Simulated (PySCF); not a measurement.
**One shape, several levels: C5H10O (tetrahydropyran)**

We compute a comparison of 6 runs (BLYP/6-31G*, M06-2X/6-31G*, PBE/6-31G*, r2SCAN/6-31G*, wB97X/6-31G*, SCS-MP2/6-31G*) of C5H10O (tetrahydropyran). The job is set up through a Python script.

Program for the calculation: PySCF 2.14.0.

3 further runs of the same task are left out: 3 set aside as unsound or not needed.

## Step 1: The molecule

C5H10O has 16 atoms, charge 0, and is taken as a singlet. SMILES: `C1CCOCC1`. The C6–H16 distance was set to 2.400 Å, away from the relaxed value. At this shape a bond of the SMILES string is far longer than usual.

Bond lengths: C1–C2 1.526 Å, C2–C3 1.539 Å, C3–O4 1.412 Å, O4–C5 1.407 Å, C1–C6 1.530 Å, C5–C6 1.542 Å, C1–H7 1.090 Å, C1–H8 1.091 Å, C2–H9 1.092 Å, C2–H10 1.090 Å, C3–H11 1.092 Å, C3–H12 1.102 Å, C5–H13 1.101 Å, C5–H14 1.092 Å, C6–H15 1.090 Å. Some angles: C1–C2–C3 108.6°, C2–C1–C6 109.0°, C2–C3–O4 112.6°, C3–O4–C5 112.3°, O4–C5–C6 111.8°, C1–C6–C5 109.2°, C1–C2–H9 109.1°, C1–C2–H10 111.0°, C3–C2–H9 110.4°, C3–C2–H10 109.8°.

## Step 2: A single-point energy at BLYP/6-31G(d) (spherical functions) (run 1)

job.py

```python
from pyscf import gto, dft

system = gto.M(
    atom='''
C     -0.632199    -1.213949     1.151496
C      0.821261    -1.369079     0.714866
C      0.865481    -2.264019    -0.536044
O     -0.374169    -2.315459    -1.209394
C     -0.971389    -1.046159    -1.324164
C     -1.408809    -0.493009     0.047346
H     -0.699369    -0.658109     2.087096
H     -1.060229    -2.205529     1.309366
H      1.234051    -0.383129     0.491256
H      1.421461    -1.813189     1.508686
H      1.082381    -3.300649    -0.268444
H      1.647981    -1.911049    -1.227144
H     -0.267989    -0.351689    -1.809084
H     -1.828249    -1.183269    -1.986564
H     -2.478399    -0.641459     0.194976
H     -0.966960     1.864120     0.135390
''',
    max_memory=1860,
    basis='6-31g*',
    verbose=4,
    charge=0,
)

myscf = dft.RKS(system)
myscf.xc = 'blyp'
myscf.conv_tol = 1e-10
myscf.grids.level = 5
myscf.kernel()
if not myscf.converged:
    myscf = myscf.newton().run(myscf.mo_coeff, myscf.mo_occ)

e_final = myscf.e_tot
print('E = %.10f Eh' % e_final)
```

Started as:

```bash
OMP_NUM_THREADS=1 python job.py
```

Log:

```text
PySCF version 2.14.0

[... 96 lines left out ...]
converged SCF energy = -271.457304445364
E = -271.4573044454 Eh
```

It took 69 s on 1 thread of Intel Xeon at 2.70GHz, shared host; peak memory 0.56 GiB.

## Step 3: The energy at M06-2X/6-31G(d) (spherical functions) (run 2)

job.py

```python
from pyscf import gto, dft

mol = gto.M(
    atom='''
C   -0.632199  -1.213949   1.151496
C    0.821261  -1.369079   0.714866
C    0.865481  -2.264019  -0.536044
O   -0.374169  -2.315459  -1.209394
C   -0.971389  -1.046159  -1.324164
C   -1.408809  -0.493009   0.047346
H   -0.699369  -0.658109   2.087096
H   -1.060229  -2.205529   1.309366
H    1.234051  -0.383129   0.491256
H    1.421461  -1.813189   1.508686
H    1.082381  -3.300649  -0.268444
H    1.647981  -1.911049  -1.227144
H   -0.267989  -0.351689  -1.809084
H   -1.828249  -1.183269  -1.986564
H   -2.478399  -0.641459   0.194976
H   -0.966960   1.864120   0.135390
''',
    charge=0,
    spin=0,
    basis='6-31g*',
    verbose=3,
    max_memory=1860,
)

mf = dft.RKS(mol, xc='m06-2x')
mf.conv_tol = 1e-10
mf.grids.level = 5
mf.kernel()
if not mf.converged:
    mf = mf.newton().run(mf.mo_coeff, mf.mo_occ)

etot = mf.e_tot
print(f'total energy: {etot:.8f} hartree')
```

Started as:

```bash
OMP_NUM_THREADS=1 python job.py
```

Log:

```text
converged SCF energy = -271.446451300819
total energy: -271.44645130 hartree
```

Run time: 82 s. Hardware: 1 thread of Intel Xeon at 2.70GHz, shared host; peak memory 0.61 GiB.

Runs 3 to 5 aren't shown in full; the table further down has their settings and results.

## Step 4: A single-point energy at SCS-MP2/6-31G(d) (spherical functions) (run 6)

input.py

```python
from pyscf import gto, mp

molecule = gto.M(
    atom='''
C     -0.632199    -1.213949     1.151496
C      0.821261    -1.369079     0.714866
C      0.865481    -2.264019    -0.536044
O     -0.374169    -2.315459    -1.209394
C     -0.971389    -1.046159    -1.324164
C     -1.408809    -0.493009     0.047346
H     -0.699369    -0.658109     2.087096
H     -1.060229    -2.205529     1.309366
H      1.234051    -0.383129     0.491256
H      1.421461    -1.813189     1.508686
H      1.082381    -3.300649    -0.268444
H      1.647981    -1.911049    -1.227144
H     -0.267989    -0.351689    -1.809084
H     -1.828249    -1.183269    -1.986564
H     -2.478399    -0.641459     0.194976
H     -0.966960     1.864120     0.135390
''',
    basis='6-31g*',
    max_memory=1860,
    spin=0,
    verbose=3,
)

myscf = molecule.RHF()
myscf.conv_tol = 1e-10
myscf.kernel()
if not myscf.converged:
    myscf = myscf.newton().run(myscf.mo_coeff, myscf.mo_occ)

pt = mp.MP2(myscf, frozen=6).run()
etot = myscf.e_tot + 1.2 * pt.e_corr_os + pt.e_corr_ss / 3
print('Final energy', etot)
```

Started as:

```bash
OMP_NUM_THREADS=1 python input.py
```

Log:

```text
converged SCF energy = -269.805534134219
E(RMP2) = -270.648475019027  E_corr = -0.842940884807857
E(SCS-RMP2) = -270.639642758912  E_corr = -0.834108624692655
Final energy -270.6396427589119
```

Run time: 7.8 s. Hardware: 1 thread of Intel Xeon at 2.70GHz, shared host; peak memory 0.3 GiB.

## Step 5: All runs side by side

```tsv
run	level	integration grid	frozen core orbitals	energy (Eh)	dipole moment (D) of the reference	HOMO energy (eV)	LUMO energy (eV)	wall time
1	BLYP/6-31G* (spherical functions)	5	–	-271.457304	1.66	-5.33	-3.08	69 s
2	M06-2X/6-31G* (spherical functions)	5	–	-271.446451	1.35	-7.43	-1.66	82 s
3	PBE/6-31G* (spherical functions)	5	–	-271.238569	1.58	-5.46	-3.19	76 s
4	r2SCAN/6-31G* (spherical functions)	5	–	-271.422764	1.63	-5.72	-3.20	2 min
5	wB97X/6-31G* (spherical functions)	5	–	-271.507278	1.54	-8.64	-0.42	92 s
6	SCS-MP2/6-31G* (spherical functions)	–	6	-270.639643	2.03	-8.40	1.08	7.8 s
```

## Step 6: Results

```
                                          quantity          value
                               run 6: total energy  -270.63964 Eh
       run 6: dipole moment (Hartree–Fock density)         2.03 D
        run 6: HOMO energy (Hartree–Fock orbitals)       -8.40 eV
        run 6: LUMO energy (Hartree–Fock orbitals)        1.08 eV
      run 6: HOMO–LUMO gap (Hartree–Fock orbitals)        9.48 eV
run 6: correlation energy (6 core orbitals frozen)     -834.1 mEh
```

Over runs 1, 2, 3, 4, 5 the dipole moment (its size) runs from 1.35 D (M06-2X/6-31G*) to 1.66 D (BLYP/6-31G*). Over runs 1, 2, 3, 4, 5 the HOMO–LUMO gap runs from 2.25 eV (BLYP/6-31G*) to 8.22 eV (wB97X/6-31G*). Totals of different functionals can't be ranked against each other. In runs 1, 2, 3, 4, 5, 6 a closed-shell determinant meets a far-stretched bond, which it describes badly. All runs together took 7.4 min, the longest 2 min.
